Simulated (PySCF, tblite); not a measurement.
# C₄H₅F: metal-cation adducts, NMR shifts, part 4 of 4

tblite 0.8.0 and PySCF 2.14.0. Atoms count from 0.

## 23. Spectra of the species

The job: settings as JSON, then the geometry in Å.

```
{"job": {"kind": "mc", "partners": ["Al+", "Be2+", "Na+"], "geom": {"xc": "PBE0", "basis": "def2-SVP", "d3": "d3bj", "grid": 1}, "level": {"xc": "wB97X", "basis": "def2-TZVP", "d3": "d3bj"}, "spectra": true}, "charge": 0, "multiplicity": 1}
F      2.528935     0.570477     0.398032
C      1.626641    -0.319284    -0.016561
C      0.332390    -0.073521    -0.011423
C     -1.019901    -0.551537    -0.294202
C     -0.770808     0.839792     0.273324
H      2.077917    -1.256762    -0.355174
H     -1.459117    -1.305548     0.368562
H     -1.341088    -0.629970    -1.338920
H     -0.918994     1.700894    -0.387811
H     -1.037149     1.025816     1.319740
```

The program printed:

```text
nmr FC=C1CC1 +0: GIAO PBE0/pcSseg-1 NMR shielding, non-relativistic, gas phase
nmr FC=C1CC1.[Al+] +1: GIAO PBE0/pcSseg-1 NMR shielding, non-relativistic, gas phase
nmr FC=C1CC1.[Be+2] +2: GIAO PBE0/pcSseg-1 NMR shielding, non-relativistic, gas phase
```

Run time: 24 s. Hardware: 1 thread of Arm Neoverse V1, shared host; peak memory 0.61 GiB.

This step only lists the spectra that were run on the species above.

## 24. Single point (C₄H₅F): CAM-B3LYP-D3(BJ)/aug-cc-pVDZ

Geometry: PBE0-D3(BJ)/def2-SVP.

The job, as its differences from that of step 23:

```diff
@@ -1,2 +1,2 @@
-{"job": {"kind": "mc", "partners": ["Al+", "Be2+", "Na+"], "geom": {"xc": "PBE0", "basis": "def2-SVP", "d3": "d3bj", "grid": 1}, "level": {"xc": "wB97X", "basis": "def2-TZVP", "d3": "d3bj"}, "spectra": true}, "charge": 0, "multiplicity": 1}
+{"job": {"kind": "sp", "xc": "CAM-B3LYP", "basis": "aug-cc-pVDZ", "d3": "d3bj", "grid": 2}, "charge": 0, "multiplicity": 1}
 F      2.528935     0.570477     0.398032
```

The program printed:

```text
coarse grid: 8536 points
cycle   1  E = -255.0662722300  dE =  8.934e-01  |g| = 4.257e-01  |ddm| = 8.956e+00
cycle   2  E = -255.0626176060  dE =  3.655e-03  |g| = 4.946e-01  |ddm| = 1.675e+00
cycle   3  E = -255.1032009639  dE = -4.058e-02  |g| = 3.845e-02  |ddm| = 8.217e-01
cycle   4  E = -255.1034893660  dE = -2.884e-04  |g| = 1.110e-02  |ddm| = 1.093e-01
cycle   5  E = -255.1035107507  dE = -2.138e-05  |g| = 7.250e-03  |ddm| = 5.223e-02
cycle   6  E = -255.1035226422  dE = -1.189e-05  |g| = 1.072e-03  |ddm| = 1.505e-02
cycle   7  E = -255.1035229478  dE = -3.056e-07  |g| = 4.118e-04  |ddm| = 3.414e-03
final grid: 83296 points
cycle   8  E = -255.1135033886  dE = -1.439e-05  |g| = 3.123e-03  |ddm| = 1.119e-01
cycle   9  E = -255.1135032672  dE =  1.214e-07  |g| = 3.521e-03  |ddm| = 2.096e-02
cycle  10  E = -255.1135056729  dE = -2.406e-06  |g| = 4.817e-04  |ddm| = 7.393e-03
cycle  11  E = -255.1135057164  dE = -4.351e-08  |g| = 8.618e-05  |ddm| = 1.192e-03
cycle  12  E = -255.1135057184  dE = -1.928e-09  |g| = 2.753e-05  |ddm| = 3.790e-04
converged SCF energy = -255.1135057184
```

It took 6 s on 1 thread of Arm Neoverse V1, shared host; peak memory 0.78 GiB.

## 25. Single point (C₄H₅AlF+): CAM-B3LYP-D3(BJ)/aug-cc-pVDZ

Geometry: PBE0-D3(BJ)/def2-SVP.

The job: settings as JSON, then the geometry in Å.

```
{"job": {"kind": "sp", "xc": "CAM-B3LYP", "basis": "aug-cc-pVDZ", "d3": "d3bj", "grid": 2}, "charge": 1, "multiplicity": 1}
F      2.661235     0.556580     0.633143
C      1.698936    -0.386608     0.032523
C      0.451569    -0.027658    -0.012323
C     -0.910691    -0.411770    -0.410727
C     -0.639966     0.918074     0.245531
H      2.259948    -1.264967    -0.276043
H     -1.398409    -1.196302     0.176954
H     -1.131536    -0.431793    -1.482757
H     -0.679507     1.820759    -0.373520
H     -0.948220     1.058608     1.287056
Al     3.904891     1.920503     1.269457
```

The program printed:

```text
coarse grid: 10160 points
cycle   1  E = -497.2439180800  dE =  1.056e+00  |g| = 3.947e-01  |ddm| = 9.786e+00
cycle   2  E = -497.2491077139  dE = -5.190e-03  |g| = 4.414e-01  |ddm| = 2.266e+00
cycle   3  E = -497.2843347641  dE = -3.523e-02  |g| = 4.552e-02  |ddm| = 9.856e-01
cycle   4  E = -497.2848515126  dE = -5.167e-04  |g| = 9.037e-03  |ddm| = 1.922e-01
cycle   5  E = -497.2848759515  dE = -2.444e-05  |g| = 4.186e-03  |ddm| = 3.901e-02
cycle   6  E = -497.2848809926  dE = -5.041e-06  |g| = 1.068e-03  |ddm| = 1.702e-02
final grid: 95192 points
cycle   7  E = -497.2986570495  dE = -1.910e-05  |g| = 4.993e-03  |ddm| = 1.548e-01
cycle   8  E = -497.2986545551  dE =  2.494e-06  |g| = 6.517e-03  |ddm| = 3.248e-02
cycle   9  E = -497.2986620843  dE = -7.529e-06  |g| = 5.491e-04  |ddm| = 1.170e-02
cycle  10  E = -497.2986621505  dE = -6.621e-08  |g| = 1.162e-04  |ddm| = 2.084e-03
cycle  11  E = -497.2986621549  dE = -4.396e-09  |g| = 5.055e-05  |ddm| = 5.911e-04
converged SCF energy = -497.2986621549
```

It took 9.5 s on 1 thread of Arm Neoverse V1, shared host; peak memory 0.9 GiB.

## 26. Single point (C4H5BeF (+2)): CAM-B3LYP-D3(BJ)/aug-cc-pVDZ

Geometry: PBE0-D3(BJ)/def2-SVP.

The job: settings as JSON, then the geometry in Å.

```
{"job": {"kind": "sp", "xc": "CAM-B3LYP", "basis": "aug-cc-pVDZ", "d3": "d3bj", "grid": 2}, "charge": 2, "multiplicity": 1}
F      2.108810    -0.424390     1.316164
C      1.339001    -0.922197     0.452094
C      0.525285    -0.113247    -0.358743
C     -0.884746    -0.284315    -0.790112
C     -0.554308     0.976760    -0.015078
H      1.423768    -2.016812     0.317321
H     -1.474276    -1.025093    -0.233941
H     -1.165900    -0.187502    -1.845061
H     -0.600293     1.915487    -0.666684
H     -0.875615     1.202830     1.012663
Be     1.069035     1.395029    -0.881278
```

The program printed:

```text
coarse grid: 9592 points
cycle   1  E = -268.9188705268  dE =  2.132e+00  |g| = 5.955e-01  |ddm| = 9.460e+00
cycle   2  E = -268.9482595964  dE = -2.939e-02  |g| = 6.578e-01  |ddm| = 2.877e+00
cycle   3  E = -269.0249358158  dE = -7.668e-02  |g| = 1.324e-01  |ddm| = 1.366e+00
cycle   4  E = -269.0280444792  dE = -3.109e-03  |g| = 3.668e-02  |ddm| = 3.758e-01
cycle   5  E = -269.0284372993  dE = -3.928e-04  |g| = 1.226e-02  |ddm| = 1.604e-01
cycle   6  E = -269.0284963959  dE = -5.910e-05  |g| = 3.702e-03  |ddm| = 4.546e-02
cycle   7  E = -269.0285066245  dE = -1.023e-05  |g| = 1.603e-03  |ddm| = 2.801e-02
cycle   8  E = -269.0285081124  dE = -1.488e-06  |g| = 5.083e-04  |ddm| = 9.610e-03
final grid: 94328 points
cycle   9  E = -269.0362119677  dE = -2.673e-05  |g| = 3.463e-03  |ddm| = 1.481e-01
cycle  10  E = -269.0362116649  dE =  3.027e-07  |g| = 3.969e-03  |ddm| = 2.440e-02
cycle  11  E = -269.0362152375  dE = -3.573e-06  |g| = 5.126e-04  |ddm| = 9.155e-03
cycle  12  E = -269.0362152809  dE = -4.348e-08  |g| = 2.139e-04  |ddm| = 1.380e-03
cycle  13  E = -269.0362152915  dE = -1.053e-08  |g| = 7.118e-05  |ddm| = 6.768e-04
cycle  14  E = -269.0362152929  dE = -1.432e-09  |g| = 1.681e-05  |ddm| = 2.290e-04
converged SCF energy = -269.0362152929
```

Run time: 9.4 s. Hardware: 1 thread of Arm Neoverse V1, shared host; peak memory 0.91 GiB.

## 27. Single point (Be (+2)): CAM-B3LYP-D3(BJ)/aug-cc-pVDZ

Geometry: atom.

The job: settings as JSON, then the geometry in Å.

```
{"job": {"kind": "sp", "xc": "CAM-B3LYP", "basis": "aug-cc-pVDZ", "d3": "d3bj", "grid": 2}, "charge": 2, "multiplicity": 1}
Be     0.000000     0.000000     0.000000
```

The program printed:

```text
coarse grid: 1064 points
cycle   1  E = -13.6292582094  dE =  1.017e+00  |g| = 4.222e-02  |ddm| = 2.714e+00
cycle   2  E = -13.6294621457  dE = -2.039e-04  |g| = 9.600e-04  |ddm| = 5.562e-02
cycle   3  E = -13.6294622529  dE = -1.073e-07  |g| = 5.134e-06  |ddm| = 1.063e-03
final grid: 11032 points
cycle   4  E = -13.6305200583  dE = -6.670e-08  |g| = 1.867e-05  |ddm| = 8.353e-04
cycle   5  E = -13.6305200583  dE = -4.088e-11  |g| = 5.044e-07  |ddm| = 1.469e-05
converged SCF energy = -13.6305200583
```

Run time: 0.08 s. Hardware: 1 thread of Arm Neoverse V1, shared host.

## 28. Single point (C₄H₅FNa+): CAM-B3LYP-D3(BJ)/aug-cc-pVDZ

Geometry: PBE0-D3(BJ)/def2-SVP.

The job: settings as JSON, then the geometry in Å.

```
{"job": {"kind": "sp", "xc": "CAM-B3LYP", "basis": "aug-cc-pVDZ", "d3": "d3bj", "grid": 2}, "charge": 1, "multiplicity": 1}
F      2.775406    -0.045617     0.494265
C      1.713156    -0.746122    -0.029320
C      0.520121    -0.196878    -0.022917
C     -0.894745    -0.287255    -0.337381
C     -0.333275     0.963907     0.327691
H      2.015137    -1.724773    -0.403170
H     -1.519826    -0.946264     0.273878
H     -1.198982    -0.206826    -1.386126
H     -0.299766     1.868570    -0.294632
H     -0.618253     1.128137     1.375576
Na     2.201099     1.950376     1.194747
```

The program printed:

```text
coarse grid: 10160 points
cycle   1  E = -417.1759662934  dE =  1.120e+00  |g| = 4.157e-01  |ddm| = 9.967e+00
cycle   2  E = -417.1754234521  dE =  5.428e-04  |g| = 4.731e-01  |ddm| = 1.893e+00
cycle   3  E = -417.2121545679  dE = -3.673e-02  |g| = 4.285e-02  |ddm| = 8.399e-01
cycle   4  E = -417.2125197943  dE = -3.652e-04  |g| = 1.188e-02  |ddm| = 1.717e-01
cycle   5  E = -417.2125464360  dE = -2.664e-05  |g| = 6.231e-03  |ddm| = 4.069e-02
cycle   6  E = -417.2125551317  dE = -8.696e-06  |g| = 1.064e-03  |ddm| = 1.851e-02
final grid: 94616 points
cycle   7  E = -417.2217309325  dE = -3.860e-05  |g| = 4.677e-03  |ddm| = 1.688e-01
cycle   8  E = -417.2217294839  dE =  1.449e-06  |g| = 5.699e-03  |ddm| = 2.682e-02
cycle   9  E = -417.2217355592  dE = -6.075e-06  |g| = 5.653e-04  |ddm| = 1.078e-02
cycle  10  E = -417.2217356211  dE = -6.184e-08  |g| = 1.631e-04  |ddm| = 1.957e-03
cycle  11  E = -417.2217356287  dE = -7.578e-09  |g| = 4.782e-05  |ddm| = 6.449e-04
converged SCF energy = -417.2217356287
```

It took 9.9 s on 1 thread of Arm Neoverse V1, shared host; peak memory 0.9 GiB.

## 29. Metal-cation adducts: CAM-B3LYP-D3(BJ)/aug-cc-pVDZ

This step combines the energies above: geometries from PBE0-D3(BJ)/def2-SVP, zero-point and thermal terms from GFN2-xTB.

The job: settings as JSON, then the geometry in Å.

```
{"job": {"kind": "mc", "partners": ["Al+", "Be2+", "Na+"], "geom": {"xc": "PBE0", "basis": "def2-SVP", "d3": "d3bj", "grid": 1}, "level": {"xc": "CAM-B3LYP", "basis": "aug-cc-pVDZ", "d3": "d3bj"}}, "charge": 0, "multiplicity": 1}
F      2.528935     0.570477     0.398032
C      1.626641    -0.319284    -0.016561
C      0.332390    -0.073521    -0.011423
C     -1.019901    -0.551537    -0.294202
C     -0.770808     0.839792     0.273324
H      2.077917    -1.256762    -0.355174
H     -1.459117    -1.305548     0.368562
H     -1.341088    -0.629970    -1.338920
H     -0.918994     1.700894    -0.387811
H     -1.037149     1.025816     1.319740
```

Output (the driver's rows laid out field by field):

```text
metal-cation adducts, CAM-B3LYP-D3(BJ)/aug-cc-pVDZ // PBE0-D3(BJ)/def2-SVP

row 1
  formula                 C4H5AlF
  charge                  1
  multiplicity            1
  smiles                  FC=C1CC1.[Al+]
  kept                    yes
  pieces                  1
  point_group             C1
  partner                 Al+
  start_atom              0
  bound_to                0 F 1.952
  nearest                 0 F 1.952
  parent_bonds_kept       yes
  faults                  thermal_terms_from_another_structure
  electronic              112.45
  enthalpy                119.48
  free_energy             97.64
  partner_charge          0.781

row 2
  formula                 C4H5BeF
  charge                  2
  multiplicity            1
  smiles                  FC=C1CC1.[Be+2]
  kept                    yes
  pieces                  1
  point_group             C1
  partner                 Be2+
  start_atom              2
  bound_to                2 C 1.686; 4 C 1.887
  nearest                 2 C 1.686
  parent_bonds_kept       yes
  electronic              767.14
  enthalpy                782.91
  free_energy             750.81
  partner_charge          1.739

row 3
  formula                 C4H5FNa
  charge                  1
  multiplicity            1
  smiles                  FC=C1CC1.[Na+]
  kept                    yes
  pieces                  1
  point_group             C1
  partner                 Na+
  start_atom              0
  bound_to                0 F 2.192
  nearest                 0 F 2.192
  parent_bonds_kept       yes
  electronic              102.78
  enthalpy                104.59
  free_energy             75.61
  partner_charge          0.931
```

It took 35 s on 1 thread of Arm Neoverse V1, shared host.

Some single points behind these values are not shown above.

Energy given off on binding (kJ/mol, gas phase, 298 K for the thermal columns):

| partner | nearest atom | electronic | enthalpy | free energy |
| --- | --- | --- | --- | --- |
| Al+ | F0, 1.95 Å | 112.5 | 119.5 | 97.6 |
| Be2+ | C2, 1.69 Å | 767.1 | 782.9 | 750.8 |
| Na+ | F0, 2.19 Å | 102.8 | 104.6 | 75.6 |

The driver flags rows whose values are rough: thermal terms taken from another structure (Al+).

## 30. Results

What follows sums up all 4 parts.

| quantity | value |
| --- | --- |
| strongest single infrared mode (GFN2-xTB) | 1278 cm⁻¹, 61 km/mol |
| zero-point energy (GFN2-xTB) | 48.0 kcal/mol |
| point group | Cs |
| rotational constants (main isotopes) | 15.92, 3.17, 2.74 GHz |
| binding enthalpy (−ΔH), Al+ (wB97X-D3(BJ)/def2-TZVP) | 121.9 kJ/mol |
| binding enthalpy (−ΔH), Be2+ (wB97X-D3(BJ)/def2-TZVP) | 776.6 kJ/mol |
| binding enthalpy (−ΔH), Na+ (wB97X-D3(BJ)/def2-TZVP) | 107.6 kJ/mol |
| ¹³C shifts against TMS (PBE0/pcSseg-1) | 149.7, 105.1, 5.2, 4.1 ppm |
| ¹H shifts against TMS (PBE0/pcSseg-1, means over atoms taken as alike) | 7.17, 1.27, 1.25 ppm |
| ¹⁹F shifts against CFCl3 (PBE0/pcSseg-1) | -122.3 ppm |
| binding enthalpy (−ΔH), Al+ (CAM-B3LYP-D3(BJ)/aug-cc-pVDZ) | 119.5 kJ/mol |
| binding enthalpy (−ΔH), Be2+ (CAM-B3LYP-D3(BJ)/aug-cc-pVDZ) | 782.9 kJ/mol |

No mode is imaginary among the 24: a minimum at this level. The strongest single mode, at 1278 cm⁻¹, moves mainly H5. Unscaled tight-binding wavenumbers are off by several per cent, some by more. Its intensities can rank the bands wrongly. Relaxing lowered the energy by 0.036 eV in 5 steps; the close pair that moved most is F0–C1, from 1.354 to 1.333 Å (PBE0/def2-SVP). At wB97X-D3(BJ)/def2-TZVP the binding enthalpy (−ΔH) runs from 107.6 kJ/mol (Na+) to 776.6 kJ/mol (Be2+). The driver flags rows whose values are rough: thermal terms taken from another structure (Al+). The most deshielded hydrogen is H5 (hydrogen on an alkene CH), at 7.17 ppm: attached to an sp2 carbon and in the plane of the double bond. At CAM-B3LYP-D3(BJ)/aug-cc-pVDZ the binding enthalpy (−ΔH) runs from 104.6 kJ/mol (Na+) to 782.9 kJ/mol (Be2+).
